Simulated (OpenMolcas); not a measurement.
# CCSD[T]/4-31G (electric field -0.001 a.u., field axis x) run of CH5NS (SMILES NCS), part 2 of 2

OpenMolcas 26.06. Earlier steps stand in the parts before.

### 3 The triplet

The input, input.xyz:

```xyz
8

N     -0.791970     0.673660    -0.128630
C      0.532760     0.147330    -0.007460
S      0.577960    -1.212080     1.232110
H     -0.801430     1.629490    -0.453980
H     -1.379080     0.102270    -0.723110
H      1.199210     0.904320     0.405300
H      0.967320    -0.256650    -0.932170
H     -0.304770    -1.988340     0.607940
```

The input, calc.inp:

```
&GATEWAY
  COORD=input.xyz
  BASIS=4-31G
  GROUP=NoSym

&SEWARD

&FFPT
  DIPOLE
  X 0.001

&SCF
  UHF
  SPIN=3
  PRORBITALS=1 2

&RASSCF
  FILEORB=$Project.UnaOrb
  SPIN=3
  NACTEL=2 0 0
  INACTIVE=16
  RAS2=2
  OUTORBITALS=Canonical
  ORBLISTING=Few

&MOTRA
  JOBIPH
  FROZEN=7

&CCSDT
  CCT
  TRIPLES=1
  ITERATIONS=50
  EXTRAPOLATION=5 4
```

On the command line:

```sh
export MOLCAS_MEM=1860
pymolcas calc.inp > calc.log
```

Standard output:

```text
--- Start Module: gateway ---

                                              &GATEWAY

                       available to each process: 1.9 GB of memory, 1 thread

++    Symmetry information:
      ---------------------

                    Character Table for C1

                             E
                    a        1  x, y, xy, Rz, z, xz, Ry, yz, Rx, I
--

++    Basis set information:
      ----------------------

      Basis set label: N.4-31G.........

      Electronic valence basis set:
      ------------------
      Associated Effective Charge   7.000000 au
      Associated Actual Charge      7.000000 au
      Nuclear Model: Point charge

      Shell  nPrim  nBasis  Cartesian Spherical Contaminant
         s       8       3        X
         p       4       2        X

      Basis set label: C.4-31G.........

      Electronic valence basis set:
      ------------------
      Associated Effective Charge   6.000000 au
      Associated Actual Charge      6.000000 au
      Nuclear Model: Point charge

      Shell  nPrim  nBasis  Cartesian Spherical Contaminant
         s       8       3        X
         p       4       2        X

      Basis set label: S.4-31G.........

      Electronic valence basis set:
      ------------------
      Associated Effective Charge  16.000000 au
      Associated Actual Charge     16.000000 au
      Nuclear Model: Point charge

      Shell  nPrim  nBasis  Cartesian Spherical Contaminant
         s      12       4        X
         p       8       3        X

      Basis set label: H.4-31G.........

      Electronic valence basis set:
      ------------------
      Associated Effective Charge   1.000000 au
      Associated Actual Charge      1.000000 au
      Nuclear Model: Point charge

      Shell  nPrim  nBasis  Cartesian Spherical Contaminant
         s       4       2        X
--

++    Molecular structure info:
      -------------------------

                    ************************************************
                    **** Cartesian Coordinates / bohr, angstrom ****
                    ************************************************

     Center  Label                x              y              z                     x              y              z
        1      N1              -1.496606       1.273033      -0.243075             -0.791970       0.673660      -0.128630
        2      C2               1.006770       0.278413      -0.014097              0.532760       0.147330      -0.007460
        3      S3               1.092186      -2.290499       2.328350              0.577960      -1.212080       1.232110
[... 4 lines of this table left out ...]
        8      H8              -0.575932      -3.757418       1.148840             -0.304770      -1.988340       0.607940

                    ***************************************
                    *    InterNuclear Distances / bohr    *
                    ***************************************

               1 N1            2 C2            3 S3            4 H4            5 H5            6 H6
    1 N1       0.000000
    2 C2       2.703441        0.000000
    3 S3       5.100278        3.477595        0.000000
    4 H4       1.908112        3.861817        6.766206        0.000000
    5 H5       1.912820        3.858614        5.787749        3.127204        0.000000
    6 H6       3.920024        2.059334        4.451384        4.336826        5.530209        0.000000
    7 H7       4.055765        2.076233        4.530835        4.969177        4.502993        3.375397
    8 H8       5.300048        4.488352        2.515097        7.186686        5.104530        6.172929

               7 H7            8 H8
    7 H7       0.000000
    8 H8       4.995780        0.000000

                    *******************************************
                    *    InterNuclear Distances / angstrom    *
                    *******************************************

               1 N1            2 C2            3 S3            4 H4            5 H5            6 H6
    1 N1       0.000000
    2 C2       1.430600        0.000000
    3 S3       2.698951        1.840264        0.000000
    4 H4       1.009729        2.043585        3.580522        0.000000
    5 H5       1.012221        2.041891        3.062745        1.654845        0.000000
    6 H6       2.074387        1.089752        2.355571        2.294950        2.926461        0.000000
    7 H7       2.146219        1.098695        2.397615        2.629575        2.382881        1.786183
    8 H8       2.804665        2.375134        1.330932        3.803030        2.701201        3.266573

               7 H7            8 H8
    7 H7       0.000000
    8 H8       2.643653        0.000000

                    **************************************
                    *    Valence Bond Angles / degree    *
                    **************************************
                          Atom centers                 Phi
                      2 C2       1 N1       4 H4       112.60
                      2 C2       1 N1       5 H5       112.28
                      4 H4       1 N1       5 H5       109.86
                      1 N1       2 C2       6 H6       110.05
                      1 N1       2 C2       7 H7       115.48
                      6 H6       2 C2       7 H7       109.41

[... 60 lines left out ...]
      Nuclear repulsion energy =  108.27437320
[... 29 lines left out ...]
      Nuclear repulsion energy =  108.27308566
[... 41 lines left out ...]
++ Convergence information
                               UHF SCF        iterations: Energy and convergence statistics
[... 29 lines left out ...]
       Convergence after  25 Iterations
[... 3 lines left out ...]
 *                                             SCF/KS-DFT Program, Final results                                             *
 *                                                       Final Results                                                       *
[... 134 lines left out ...]
      Title: Natural orbitals
[... 89 lines left out ...]
      Dipole Moment (debye):
[... 35 lines left out ...]
      Nuclear repulsion energy =  108.27308566
[... 59 lines left out ...]
      Title:UHF natural orbitals
[... 7 lines left out ...]
                                         RASSCF iterations: Energy and convergence statistics
[... 9 lines left out ...]
      Convergence after 13 iterations
[... 7 lines left out ...]
      Note: transformation to natural orbitals
[... 2 lines left out ...]
      printout of CI-coefficients larger than  0.05 for root  1
      energy=    -491.900503
      conf/sym  11     Coeff  Weight
[... 2 lines left out ...]
      Natural orbitals and occupation numbers for root  1
[... 3 lines left out ...]
      *                                                    Final results                                                     *
[... 2 lines left out ...]
++    Final optimization conditions:
[... 3 lines left out ...]
      RASSCF energy for state  1                   -491.90050288
[... 9 lines left out ...]
      Final state energy(ies):
[... 2 lines left out ...]
::    RASSCF root number  1 Total energy:   -491.90050288
[... 23 lines left out ...]
      Von Neumann Entropy (Root   1) =  1.00000
[... 30 lines left out ...]
      Dipole Moment (debye):
[... 31 lines left out ...]
      Natural orbitals for root   1 are written to the RASORB.1 file
      Spin density orbitals for root   1 are written to the SPDORB.1 file
[... 9 lines left out ...]
      *** WARNING: Default frozen orbitals is overwritten by user input.
[... 17 lines left out ...]
      Nuclear repulsion energy =  108.27308566
[... 31 lines left out ...]
      Symmetry species                           1
      Frozen orbitals                            7
      Deleted orbitals                           0

      Wave function specifications from previous RASSCF:
      --------------------------------------------------

      Number of closed shell electrons          32
      Number of electrons in active shells       2
      Max number of holes in RAS1 space          0
      Max number of electrons in RAS3 space      0
      Number of inactive orbitals               16
      Number of active orbitals                  2
      Number of secondary orbitals              23
      Spin quantum number                      1.0
      State symmetry                             1
      Number of configuration state fnc.         1
      Number of root(s) available                1
      CI root used                               1
      This is a high spin open shell RHF reference function

      Orbital specifications from previous RASSCF:
      --------------------------------------------

      Symmetry species                           1
      Frozen orbitals                            0
      Inactive orbitals                         16
      Active orbitals                            2
      Secondary orbitals                        23
      Deleted orbitals                           0
      Number of basis functions                 41

      SCF energy:   -491.90050288
      -----------

      Required WRK size-sum :               339897

      Wave function specifications:
      -----------------------------

      Spin mutiplicity                           3
      State symmetry                             1

      Orbital specifications:
      -----------------------

      Symmetry species                           1
      Total no. of orbitals                     34
      No. of occupied orbitals with alpha spin  11
      No. of occupied orbitals with beta spin    9
      No. of virtual orbitals with alpha spin   23
      No. of virtual orbitals with beta spin    25

      Methods and options:
      --------------------

      Max no. of iterations                  50
      Type of denominators                  diagonal Fock matrix elements
      energy convergence criterium                0.00000010000000

 DIIS EXTRAPOLATION USED     : YES
 FIRST ITERATION OF EXT.     :  5
 EXTRAPOLATION CYCLE         :  4

 SPIN ADAPTATION             : NONE
 RST. INF. WILL BE SAVED IN  : RSTART
 PREFERENCE MATRIX MULT.     : NORMAL
 DENOMINATOR SHIFT FOR OCC.  :      0.00000
 DENOMINATOR SHIFT FOR VIRT. :      0.00000
 LEVEL OF OUTPUT PRINTING    : MINIMAL
 INPUT/OUTPUT HANDLING       : Standard SQ
 MATRIX OPERATIONS           : ESSL

  nProcs, myRank                    1                    0
  Basic Work space requirements    :               514599
  Max Size            232498275
  Final Work space requirements    :               589739
  Allocation of work space   : Done

      Iteration       Total enegy      Corr. energy      Difference
          1         -492.14931232      -0.24880944      -0.24880944
          2         -492.16888873      -0.26838585      -0.01957641
          3         -492.17721689      -0.27671401      -0.00832815
[... 28 lines of this table left out ...]
         32         -492.18418297      -0.28368009      -0.00000008
      Convergence after                    33  Iterations

      Total energy (diff) :    -492.18418297      -0.00000008
      Correlation energy  :        -0.2836800893465
      Reference energy    :      -491.9005028819437
      E1aa   contribution :      -0.00152365
      E1bb   contribution :      -0.00106024
      E2aaaa contribution :      -0.02635437
      E2bbbb contribution :      -0.02187130
      E2abab contribution :      -0.23287053

 Five largest amplitudes of :T1aa
  SYMA   SYMB   SYMI   SYMJ     A      B      I      J     VALUE
    1      0      1      0      1      0     11      0     0.3322465726
    1      0      1      0      1      0      8      0    -0.0500812389
    1      0      1      0      1      0      7      0    -0.0320013538
    1      0      1      0      9      0     11      0    -0.0253980940
    1      0      1      0      4      0     11      0    -0.0219247745
 Euclidian norm is :     0.3434809593

 Five largest amplitudes of :T1bb
  SYMA   SYMB   SYMI   SYMJ     A      B      I      J     VALUE
    1      0      1      0      1      0      9      0     0.0296957051
    1      0      1      0      3      0      7      0     0.0275175388
    1      0      1      0      1      0      5      0    -0.0259052175
    1      0      1      0      2      0      7      0     0.0229342030
    1      0      1      0      2      0      8      0     0.0199431094
 Euclidian norm is :     0.0737458900

 Five largest amplitudes of :T2aaaa
  SYMA   SYMB   SYMI   SYMJ     A      B      I      J     VALUE
    1      1      1      1      4      1     11      9     0.0118809755
    1      1      1      1      2      1     11      9    -0.0099742979
    1      1      1      1      7      1     11      7     0.0099458215
    1      1      1      1     16      1     11      8    -0.0090719387
    1      1      1      1      4      1     11      3    -0.0083665856
 Euclidian norm is :     0.1039854083

 Five largest amplitudes of :T2bbbb
  SYMA   SYMB   SYMI   SYMJ     A      B      I      J     VALUE
    1      1      1      1      3      1      7      5    -0.0085296052
    1      1      1      1     15      8      9      5    -0.0075517797
    1      1      1      1      9      3      8      7    -0.0073385331
    1      1      1      1      3      1      9      5     0.0070869694
    1      1      1      1      8      6      9      5     0.0063082588
 Euclidian norm is :     0.0871642391

 Five largest amplitudes of :T2abab
  SYMA   SYMB   SYMI   SYMJ     A      B      I      J     VALUE
    1      1      1      1      1      2     11      8     0.0580447764
    1      1      1      1      1      2     11      7     0.0450554850
    1      1      1      1      1      2     11      6     0.0307219875
    1      1      1      1      1      3     11      7    -0.0292420053
    1      1      1      1      1      1     10      2     0.0291936946
 Euclidian norm is :     0.3451352156

      Happy Landing!

  **********************************
   Triples Contribution Calculation
  **********************************

 NORB  34
 NOA   11
 NOB    9
 NVA   23
 NVB   25

 NUMBER OF IRREPS             :  1
 MULTIPLICITY                 :  3
 OVERALL SYMMETRY STATE       :  1
 METHOD                       : CCSD+T(CCSD)
 TYPE OF DENOMINATOR          : DIAGONAL
 SPIN ADAPTATION             : NONE
 CCSD RESULTS LOAD FROM FILE : RSTART
 PREFERENCE MATRIX MULT.     : NORMAL
 DENOMINATOR SHIFT FOR OCC.  :  0.00000E+00
 DENOMINATOR SHIFT FOR VIRT. :  0.00000E+00
 LEVEL OF OUTPUT PRINTING    : MINIMAL
 INPUT/OUTPUT HANDLING       : Standard SQ
 MATRIX HANDLING             : ESSL
 IJ CYCLE SEGMENTED          : NO

  Work space requirements :               310280
  Allocation of work space : Done
       CCSD     =      -492.1841829712902
       T3 corr. =        -0.0069334387878
       CCSD + T3=      -492.1911164100781
  T3 energy decomposition into spin parts
  Eaaa =  -1.5684893657721762E-004
  Eaab =  -3.3940565733065822E-003
  Eabb =  -3.2732682196025872E-003
  Ebbb =  -1.0926505834556383E-004

      Happy Landing!

--- Stop Module: ccsdt /rc=_RC_ALL_IS_WELL_ ---
--- Module ccsdt spent 2 seconds ---

.##################.
.# Happy landing! #.
.##################.

    Timing: Wall=5.17 User=4.21 System=0.93
```

It took 5.4 s on 1 thread of Arm Neoverse V2, shared host; peak memory 0.37 GiB.

### 4 Summary of results

This closing draws on all 2 parts.

Level: CCSD[T]/4-31G (electric field -0.001 a.u., field axis x), 7 core orbitals frozen.

| quantity | value |
| --- | --- |
| singlet: total energy | -492.41137 Eh |
| singlet: dipole moment (mean-field density) | 3.43 D |
| singlet: HOMO–LUMO gap (Hartree–Fock orbitals) | 14.82 eV |
| singlet: correlation energy (7 core orbitals frozen) | -297.5 mEh |
| triplet: total energy | -492.19112 Eh |
| vertical energy of the triplet above the singlet | 5.993 eV |

**Reading.** At this shape the triplet lies 5.99 eV (578 kJ/mol) above the singlet. Mulliken charges (singlet) of the mean-field density run from -0.77 on N1 to +0.32 on H4.
